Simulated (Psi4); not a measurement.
# C2H4F− (SMILES C[CH-]F) at CCSD(T)/6-31G(d) (spherical functions, sweep point 8)

Aim: the vertical ionisation energy of C2H4F− at CCSD(T)/6-31G* (spherical functions, sweep point 8), from 2 runs. 

The results are computed with Psi4 1.11.

2 further runs of the same task are left out: 2 set aside as unsound or not needed.

## 1. Starting point

C2H4F− has 7 atoms, charge -1, and is taken as a singlet. SMILES: `C[CH-]F`. The coordinates come from a GFN2-xTB relaxation.

Bond lengths: C1–C2 1.534 Å, C2–F3 1.512 Å, C1–H4 1.112 Å, C1–H5 1.097 Å, C1–H6 1.097 Å, C2–H7 1.137 Å. Angles: C1–C2–F3 104.2°, C1–C2–H7 105.5°, F3–C2–H7 100.0°, C2–C1–H4 116.8°, C2–C1–H5 108.1°, C2–C1–H6 110.3°, H4–C1–H5 107.2°, H4–C1–H6 106.6°, H5–C1–H6 107.5°.

## 2. The energy at CCSD(T)/6-31G(d) (spherical functions, sweep point 8)

input.inp reads:

```
memory 1600 mb

molecule system {
  -1 1
  C     -0.93171057     0.68084943    -0.17357134
  C      1.83118241    -0.08934625     0.24328334
  F      1.69701185    -2.11443346     2.25489680
  H     -2.28940320    -0.86377491    -0.60803828
  H     -0.99669825     2.01681021    -1.75833347
  H     -1.66411172     1.66089919     1.50072600
  H      2.35374837    -1.29100420    -1.45896305
  units bohr
  symmetry c1
}

set {
  puream          true
  scf_type        pk
  num_frozen_docc 3
}

E, wfn = energy('ccsd(t)/6-31G*', return_wfn=True)
```

Run with:

```console
$ psi4 input.inp input.out -n 1
```

input.out (excerpt; [...] marks lines left out):

```text
[...]
  Running in c1 symmetry.
[...]
  Nuclear repulsion =   69.247302834738335
[...]
  Multiplicity = 1
[...]
  Nalpha       = 13
  Nbeta        = 13
[...]
    Number of basis functions: 50
[...]
   @RHF iter   1:  -177.27122389795892   -9.37979e-01   8.17511e-03 DIIS/ADIIS
[...]
   @RHF iter  12:  -177.36948451555770   -1.79057e-12   4.37654e-09 DIIS
[...]
    Orbital Energies [Eh]
    ---------------------
    Doubly Occupied:
       1A    -25.956093     2A    -10.997558     3A    -10.968695
       4A     -1.241916     5A     -0.755365     6A     -0.541700
       7A     -0.379062     8A     -0.357788     9A     -0.338790
      10A     -0.316691    11A     -0.284900    12A     -0.210207
      13A     -0.029537
[...]
  @RHF Final Energy:  -177.36948451555770
   => Energetics <=
    Nuclear Repulsion Energy =             69.2473028347383348
    One-Electron Energy =                -388.4769678229861825
    Two-Electron Energy =                 141.8601804726901605
    Total Energy =                       -177.3694845155577013
[...]
 Multipole Moments:
 ------------------------------------------------------------------------------------
     Multipole            Electronic (a.u.)      Nuclear  (a.u.)        Total (a.u.)
 ------------------------------------------------------------------------------------
 L = 1.  Multiply by 2.5417464519 to convert [e a0] to [Debye]
 Dipole X            :          2.5576801           -3.4115633           -0.8538832
 Dipole Y            :         -2.9859408            2.8069711           -0.1789697
 Dipole Z            :          3.4686432           -3.5841157           -0.1154724
 Magnitude           :                                                    0.8800458
[...]
      * MP2 total energy                      = -177.800885365853162
[...]
      * CCSD total energy                     = -177.830796587756680
[...]
      * CCSD(T) total energy                  = -177.841775379800509
[...]
```

Run time: 11 s. Hardware: 1 thread of Intel Xeon Platinum 8488C (Sapphire Rapids), shared host; peak memory 0.22 GiB.

## 3. Doublet neutral C2H4F

job.dat reads:

```
memory 1600 mb

molecule {
  0 2
  C     -0.93171057     0.68084943    -0.17357134
  C      1.83118241    -0.08934625     0.24328334
  F      1.69701185    -2.11443346     2.25489680
  H     -2.28940320    -0.86377491    -0.60803828
  H     -0.99669825     2.01681021    -1.75833347
  H     -1.66411172     1.66089919     1.50072600
  H      2.35374837    -1.29100420    -1.45896305
  units au
  symmetry c1
}

set basis 6-31G*
set reference uhf
set puream true
set scf_type pk
set num_frozen_docc 3
set maxiter 150

E, wfn = energy('ccsd(t)', return_wfn=True)
```

Run with:

```console
$ psi4 -i job.dat -o job.out -n 1
```

job.out (excerpt; [...] marks lines left out):

```text
[...]
  Running in c1 symmetry.
[...]
  Nuclear repulsion =   69.247302834738335
[...]
  Multiplicity = 2
[...]
  Nalpha       = 13
  Nbeta        = 12
[...]
    Number of basis functions: 50
[...]
   @UHF iter   1:  -177.33126252483927   -9.98018e-01   6.99132e-03 DIIS/ADIIS
[...]
   @UHF iter  16:  -177.40537290616570   -1.84741e-12   9.11682e-09 DIIS
[...]
   @S^2 Observed:                7.566115510E-01
[...]
    Orbital Energies [Eh]
    ---------------------
    Alpha Occupied:
       1A    -26.254170     2A    -11.358254     3A    -11.241566
       4A     -1.530187     5A     -1.038699     6A     -0.849092
       7A     -0.669803     8A     -0.644407     9A     -0.620381
      10A     -0.576295    11A     -0.541453    12A     -0.507925
      13A     -0.448961
    Alpha Virtual:
      14A      0.234047    15A      0.247009    16A      0.285507
      17A      0.310441    18A      0.317094    19A      0.376696
      20A      0.694007    21A      0.716473    22A      0.750916
      23A      0.790874    24A      0.801913    25A      0.891283
[...]
  @UHF Final Energy:  -177.40537290616570
   => Energetics <=
    Nuclear Repulsion Energy =             69.2473028347383348
    One-Electron Energy =                -381.4116739435687009
    Two-Electron Energy =                 134.7589982026646851
    Total Energy =                       -177.4053729061656952
  UHF NO Occupations:
  HONO-2 :   11  A 1.9990701
  HONO-1 :   12  A 1.9989181
[...]
 Multipole Moments:
 ------------------------------------------------------------------------------------
     Multipole            Electronic (a.u.)      Nuclear  (a.u.)        Total (a.u.)
 ------------------------------------------------------------------------------------
 L = 1.  Multiply by 2.5417464519 to convert [e a0] to [Debye]
 Dipole X            :          3.1359476           -3.4115633           -0.2756157
 Dipole Y            :         -2.2692215            2.8069711            0.5377495
 Dipole Z            :          2.8085272           -3.5841157           -0.7755885
 Magnitude           :                                                    0.9831969
[...]
      * MP2 total energy                      = -177.815746373069032
[...]
      * CCSD total energy                     = -177.846089900355935
[...]
      * CCSD(T) total energy                     = -177.857023454228283
[...]
```

Wall time 22 s (1 thread of Intel Xeon Platinum 8488C (Sapphire Rapids), shared host); peak memory 0.23 GiB.

## 4. Summary of results

At CCSD(T)/6-31G* (spherical functions, sweep point 8), 3 core orbitals frozen:

```
                                                                         quantity          value
                                                     singlet C2H4F−: total energy  -177.84178 Eh
                              singlet C2H4F−: HOMO energy (Hartree–Fock orbitals)       -0.80 eV
                              singlet C2H4F−: LUMO energy (Hartree–Fock orbitals)       12.27 eV
            singlet C2H4F−: HOMO–LUMO gap (to an unbound level, set by the basis)       13.07 eV
                      singlet C2H4F−: correlation energy (3 core orbitals frozen)     -472.3 mEh
                                                   singlet C2H4F−: (T) correction     -10.98 mEh
                                                    singlet C2H4F−: T1 diagnostic          0.011
                                              doublet neutral C2H4F: total energy  -177.85702 Eh
doublet neutral C2H4F: HOMO energy (Hartree–Fock orbitals) (highest over α and β)      -12.22 eV
 doublet neutral C2H4F: LUMO energy (Hartree–Fock orbitals) (lowest over α and β)        2.56 eV
               doublet neutral C2H4F: correlation energy (3 core orbitals frozen)     -451.7 mEh
                                            doublet neutral C2H4F: (T) correction     -10.93 mEh
                         doublet neutral C2H4F: ⟨S²⟩ of the reference determinant          0.757
                                             doublet neutral C2H4F: T1 diagnostic          0.024
                              vertical detachment energy (to the doublet neutral)      -0.415 eV
```

In words: The species is unbound against losing an electron at this level, by 0.41 eV (−40.0 kJ/mol); missing correlation or diffuse functions can give that sign where the real anion is bound. The triples (singlet C2H4F−) make up 2.3 % of the correlation energy. The triples (doublet neutral C2H4F) make up 2.4 % of the correlation energy.
